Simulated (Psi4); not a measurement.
**CH5BN (SMILES B[N]C) at U-revPBE/def2-SVPD**

What is the vertical doublet–quartet gap of CH5BN at U-revPBE/def2-SVPD? 

Program for the calculation: Psi4 1.11.

**1. Starting point**

The species is CH5BN (8 atoms), meant as a doublet with charge 0. As SMILES, `B[N]C`. Geometry: relaxed at PBE0-D4/def2-TZVP.

Bond lengths: B1–N2 1.332 Å, N2–C3 1.390 Å, B1–H4 1.210 Å, B1–H5 1.203 Å, C3–H6 1.096 Å, C3–H7 1.096 Å, C3–H8 1.102 Å. Angles: B1–N2–C3 164.6°, N2–B1–H4 118.7°, N2–B1–H5 121.1°, N2–C3–H6 112.2°, N2–C3–H7 112.2°, N2–C3–H8 109.0°, H4–B1–H5 120.3°, H6–C3–H7 109.2°, H6–C3–H8 107.0°, H7–C3–H8 107.0°.

**2. The energy at U-revPBE/def2-SVPD**

The input, input.json:

```json
{
  "schema_name": "qcschema_input",
  "schema_version": 1,
  "molecule": {
    "schema_name": "qcschema_molecule",
    "schema_version": 2,
    "symbols": ["B", "N", "C", "H", "H", "H", "H", "H"],
    "geometry": [-0.7065686, 2.07132881, -1.82358571, 0.11054898, 0.52080852, -0.01644062, 0.64175099, -1.57962207, 1.46793925, -1.90446599, 1.19487383, -3.56288964, -0.27023084, 4.30177255, -1.7415716, -0.1821696, -1.42674322, 3.36106689, 2.67623014, -1.92411914, 1.63518002, -0.19086234, -3.26658058, 0.57523263],
    "molecular_charge": 0,
    "molecular_multiplicity": 2,
    "fix_symmetry": "c1",
    "fix_com": true,
    "fix_orientation": true
  },
  "driver": "energy",
  "model": {
    "method": "revpbe",
    "basis": "def2-SVPD"
  },
  "keywords": {
    "reference": "uks",
    "puream": true,
    "e_convergence": 1e-09,
    "d_convergence": 1e-08,
    "scf_type": "pk",
    "dft_radial_points": 99,
    "dft_spherical_points": 590,
    "maxiter": 100,
    "scf_properties": ["WIBERG_LOWDIN_INDICES", "DIPOLE", "MAYER_INDICES"]
  }
}
```

The run is started by

```
psi4 --qcschema input.json -n 1 --memory 2200MB
```

stdout:

```text
[...]
  Running in c1 symmetry.
[...]
  Nuclear repulsion =   63.858645296289914
[...]
  Multiplicity = 2
[...]
  Nalpha       = 12
  Nbeta        = 11
[...]
    Number of basis functions: 100
[...]
   @UKS iter   1:  -120.26306014845551   -2.80277e-01   7.11342e-03 DIIS/ADIIS
[...]
   @UKS iter  14:  -120.55284193190246   -1.10845e-12   1.72983e-09 DIIS
[...]
   @S^2 Observed:                7.556648716E-01
[...]
    Orbital Energies [Eh]
    ---------------------
    Alpha Occupied:
       1A    -14.029766     2A     -9.960323     3A     -6.504998
       4A     -0.814470     5A     -0.620036     6A     -0.468726
       7A     -0.420632     8A     -0.410145     9A     -0.366103
      10A     -0.324934    11A     -0.245875    12A     -0.205568
    Alpha Virtual:
      13A     -0.017380    14A     -0.002284    15A      0.036142
      16A      0.068759    17A      0.072467    18A      0.083491
      19A      0.098532    20A      0.108920    21A      0.112223
      22A      0.125062    23A      0.141337    24A      0.162043
      25A      0.171631    26A      0.183372    27A      0.219469
[...]
  @UKS Final Energy:  -120.55284193190246
   => Energetics <=
    Nuclear Repulsion Energy =             63.8586452962899145
    One-Electron Energy =                -287.2851399543371826
    Two-Electron Energy =                 121.0284510881701863
    DFT Exchange-Correlation Energy =     -18.1547983620253959
    Empirical Dispersion Energy =           0.0000000000000000
    VV10 Nonlocal Energy =                  0.0000000000000000
    Total Energy =                       -120.5528419319024636
  UHF NO Occupations:
  HONO-2 :   10  A 1.9992348
  HONO-1 :   11  A 1.9987990
[...]
 Multipole Moments:
 ------------------------------------------------------------------------------------
     Multipole            Electronic (a.u.)      Nuclear  (a.u.)        Total (a.u.)
 ------------------------------------------------------------------------------------
 L = 1.  Multiply by 2.5417464519 to convert [e a0] to [Debye]
 Dipole X            :         -1.0498529            1.2200072            0.1701542
 Dipole Y            :         -4.0433974            3.4037747           -0.6396227
 Dipole Z            :          0.6244546           -0.1583591            0.4660955
 Magnitude           :                                                    0.8095151
[...]
```

The result, in JSON:

```text
{
 "driver": "energy",
 "model": {
  "method": "revpbe",
  "basis": "def2-SVPD"
 },
 "success": true,
 "return_result": -120.55284193190246,
 "properties": {
  "calcinfo_nbasis": 100,
  "calcinfo_nmo": 100,
  "calcinfo_nalpha": 12,
  "calcinfo_nbeta": 11,
  "calcinfo_natom": 8,
  "nuclear_repulsion_energy": 63.858645296289914,
  "return_energy": -120.55284193190246,
  "scf_one_electron_energy": -287.2851399543372,
  "scf_two_electron_energy": 121.02845108817019,
  "scf_xc_energy": -18.154798362025396,
  "scf_dipole_moment": [0.17015423176188205, -0.6396226981436262, 0.4660954838184528],
  "scf_total_energy": -120.55284193190246,
  "scf_iterations": 14
 }
}
```

Wall time 43 s (1 thread of Intel Xeon Platinum 8375C at 2.90GHz (Ice Lake), shared host); peak memory 1 GiB.

**3. The quartet: energy and gradient at U-revPBE/def2-SVPD**

The input, calc.py:

```python
import psi4

psi4.set_memory('2200 MB')
psi4.set_num_threads(1)
psi4.set_output_file('ch5bn.out', False)

m = psi4.geometry("""
0 4
B     -0.373900     1.096100    -0.965000
N      0.058500     0.275600    -0.008700
C      0.339600    -0.835900     0.776800
H     -1.007800     0.632300    -1.885400
H     -0.143000     2.276400    -0.921600
H     -0.096400    -0.755000     1.778600
H      1.416200    -1.018200     0.865300
H     -0.101000    -1.728600     0.304400
units angstrom
symmetry c1
no_reorient
no_com
""")

psi4.set_options({
    'basis': 'def2-SVPD',
    'reference': 'uks',
    'puream': True,
    'e_convergence': 1e-09,
    'd_convergence': 1e-08,
    'scf_type': 'pk',
    'dft_radial_points': 99,
    'dft_spherical_points': 590,
    'maxiter': 100,
})

e, wfn = psi4.gradient('REVPBE', return_wfn=True)
psi4.oeprop(wfn, 'DIPOLE', 'WIBERG_LOWDIN_INDICES', 'MULLIKEN_CHARGES', title='REVPBE')
print('gradient / Eh bohr^-1')
print(e.np.round(6))
print(f'energy = {wfn.energy():.10f} Eh')
for k, v in sorted(psi4.core.scalar_variables().items()):
    print(f'{k:45s} {v:18.10f}')
```

The run is started by

```
python calc.py
```

ch5bn.out:

```text
[...]
  Running in c1 symmetry.
[...]
  Nuclear repulsion =   63.858645311702894
[...]
  Multiplicity = 4
[...]
  Nalpha       = 13
  Nbeta        = 10
[...]
    Number of basis functions: 100
[...]
   @UKS iter   1:  -120.10122329544923   -1.18440e-01   6.23190e-03 ADIIS/DIIS
[...]
   @UKS iter  13:  -120.36021333944358   -1.48788e-11   5.13391e-09 DIIS
[...]
   @S^2 Observed:                3.757758877E+00
[...]
  @UKS Final Energy:  -120.36021333944358
   => Energetics <=
    Nuclear Repulsion Energy =             63.8586453117028938
    One-Electron Energy =                -286.4401580255264435
    Two-Electron Energy =                 120.3652207632396767
    DFT Exchange-Correlation Energy =     -18.1439213888597060
    Empirical Dispersion Energy =           0.0000000000000000
    VV10 Nonlocal Energy =                  0.0000000000000000
    Total Energy =                       -120.3602133394435754
  UHF NO Occupations:
  HONO-2 :   11  A 1.0000000
  HONO-1 :   12  A 1.0000000
[...]
  -Total Gradient:
     Atom            X                  Y                   Z
    ------   -----------------  -----------------  -----------------
       1        0.043034507248    -0.084820075431     0.096193147569
       2       -0.053771328112     0.103188126652    -0.119395361498
       3        0.015830527330    -0.013126489343     0.029841510844
       4        0.005886896639     0.000473737045     0.009650053572
       5        0.000195747006    -0.010511706637     0.003369156185
       6        0.003319434578    -0.004060414425    -0.017535369377
       7       -0.017743826601    -0.000384991686    -0.004867201781
       8        0.003248139373     0.009239547623     0.002744876025
[...]
 Multipole Moments:
 ------------------------------------------------------------------------------------
     Multipole            Electronic (a.u.)      Nuclear  (a.u.)        Total (a.u.)
 ------------------------------------------------------------------------------------
 L = 1.  Multiply by 2.5417464519 to convert [e a0] to [Debye]
 Dipole X            :         -0.7262790            1.2200072            0.4937282
 Dipole Y            :         -4.7527478            3.4037747           -1.3489731
 Dipole Z            :          1.3702660           -0.1583590            1.2119070
 Magnitude           :                                                    1.8794187
[...]
  Mulliken Charges: (a.u.)
   Center  Symbol    Alpha    Beta     Spin     Total
       1     B     3.77068  2.58672  1.18396 -1.35739
       2     N     4.21943  2.80689  1.41255 -0.02632
       3     C     2.59181  2.71067 -0.11886  0.69751
       4     H     0.37931  0.25113  0.12818  0.36956
       5     H     0.34393  0.25154  0.09239  0.40452
       6     H     0.57441  0.45943  0.11498 -0.03384
       7     H     0.57470  0.45936  0.11534 -0.03405
       8     H     0.54572  0.47426  0.07146 -0.01998
   Total alpha = 13.00000, Total beta = 10.00000, Total charge = -0.00000
[...]
```

On the terminal:

```text
gradient / Eh bohr^-1
[[ 0.043035 -0.08482   0.096193]
 [-0.053771  0.103188 -0.119395]
 [ 0.015831 -0.013126  0.029842]
 [ 0.005887  0.000474  0.00965 ]
 [ 0.000196 -0.010512  0.003369]
 [ 0.003319 -0.00406  -0.017535]
 [-0.017744 -0.000385 -0.004867]
 [ 0.003248  0.00924   0.002745]]
energy = -120.3602133394 Eh
CURRENT ENERGY                                   -120.3602133394
CURRENT REFERENCE ENERGY                         -120.3602133394
DD SOLVATION ENERGY                                 0.0000000000
DFT FUNCTIONAL TOTAL ENERGY                      -120.3602133394
DFT TOTAL ENERGY                                 -120.3602133394
DFT VV10 ENERGY                                     0.0000000000
DFT XC ENERGY                                     -18.1439213889
GRID ELECTRONS ALPHA                               13.0000000521
GRID ELECTRONS BETA                                10.0000003071
GRID ELECTRONS TOTAL                               23.0000003592
NUCLEAR REPULSION ENERGY                           63.8586453117
ONE-ELECTRON ENERGY                              -286.4401580255
PCM POLARIZATION ENERGY                             0.0000000000
PE ENERGY                                           0.0000000000
SCF ITERATION ENERGY                             -120.3602133394
SCF ITERATIONS                                     13.0000000000
SCF TOTAL ENERGY                                 -120.3602133394
TWO-ELECTRON ENERGY                               120.3652207632
XC GRID RADIAL POINTS                              99.0000000000
XC GRID SPHERICAL POINTS                          590.0000000000
XC GRID TOTAL POINTS                           447751.0000000000
```

It took 47 s on 1 thread of Intel Xeon Platinum 8375C at 2.90GHz (Ice Lake), shared host; peak memory 1 GiB.

**4. Summary of results**

Level: U-revPBE/def2-SVPD.

```
                                        quantity          value
                           doublet: total energy  -120.55284 Eh
                          doublet: dipole moment         2.06 D
     doublet: HOMO energy (highest over α and β)       -5.59 eV
      doublet: LUMO energy (lowest over α and β)       -3.88 eV
                                   doublet: ⟨S²⟩          0.756
                           quartet: total energy  -120.36021 Eh
                          quartet: dipole moment         4.78 D
     quartet: HOMO energy (highest over α and β)       -1.50 eV
                                   quartet: ⟨S²⟩          3.758
               quartet: largest force on an atom     8.573 eV/Å
vertical energy of the quartet above the doublet       5.242 eV
```

In words: At this shape the quartet lies 5.24 eV (121 kcal/mol) above the doublet. With no_com the log's rotational constants are taken about the origin, not the centre of mass, so they aren't the molecule's. Mulliken charges (quartet) run from -1.36 on B1 to +0.70 on C3; in a basis this large or diffuse they mean little.
